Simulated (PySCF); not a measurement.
Species: C2H3Cl2 (doublet state).
Z-matrix (Å and degrees, PBE0-D3(BJ)/def2-SVP geometry), rows numbered from 1:
```
C 
C   1  1.4642
Cl  2  1.8156  1  109.96
Cl  2  1.7811  1  111.50  3  -122.03
H   1  1.0917  2  119.18  3    76.92
H   1  1.0920  2  119.52  3   -89.53
H   2  1.0961  1  113.25  3   117.11
```

The hyperfine couplings belong to this conformer and change with its torsions.

Identity: `[CH2]C(Cl)Cl` [radical].

Theory: PySCF 2.14.0, UKS B3LYP, IGLO-III on C Cl, pcH-1 on H, non-relativistic, mean-field spin-orbit, GIAO. Geometry: PBE0-D3(BJ)/def2-SVP; no solvent, vibrations or thermal averaging. The SCF solution wasn't tested for stability.

(1) Predict the first-order ENDOR lines of C1, C2, H5/H6, H7 and Cl3/Cl4 under fast tumbling at B = 338.1 mT (X band).

(2) Which pairs are centred on the nuclear Larmor frequency, and which on half the coupling?

(3) At what field would the lower line of C1 fall to zero frequency?

Answers

(1) For S = 1/2 in fast tumbling each set of equivalent nuclei gives two lines, ν± = |νn ± a/2| to first order, with νn = g_N μN B/h and μN/h = 7.62259 MHz/T.

```csv
nuclei,isotope,g_N,νn (MHz),a_iso (MHz),lower line (MHz),upper line (MHz)
C1,13C,1.4048,3.62,94.64,43.70,50.94
C2,13C,1.4048,3.62,-26.34,9.55,16.79
H5/H6,1H,5.5857,14.40,-60.29,15.75,44.54
H7,1H,5.5857,14.40,15.12,6.83,21.96
Cl3/Cl4,35Cl,0.5479,1.41,22.16,9.67,12.49
```

The rows for 13C, of low natural abundance, apply to labelled samples.

(2) Centred on νn, since |a| < 2νn: H7. Centred on |a|/2 and split by 2νn: C1, C2, H5/H6 and Cl3/Cl4.

(3) Where νn = |a|/2, that is B = 47.32 MHz/(1.4048 × 7.62259 MHz/T) = 4420 mT, as far as first order holds there.

Nuclei that the bonding pattern makes equivalent are averaged, as if the motion that swaps them (rotation, inversion, ring flip) were fast. The 35Cl value of +22.2 MHz is a mean of couplings from 8.3 to 36.0 MHz in this one geometry, not an average over conformers.

Main isotope only: 35Cl (natural samples also hold 24 % 37Cl, magnetic too, which adds its own pattern).

Largest spin populations (Mulliken): C1 (+1.02), Cl3 (+0.10) and C2 (-0.06). C1 is the only atom above +0.15. The angles at C1 add up to 358.6°, so it is planar; its axial dipolar tensor and the negative couplings of its protons fit spin in a p orbital normal to that plane.

Cost: the PySCF run behind this (7 atoms in its input) needed 19 s on one thread (processor not recorded).
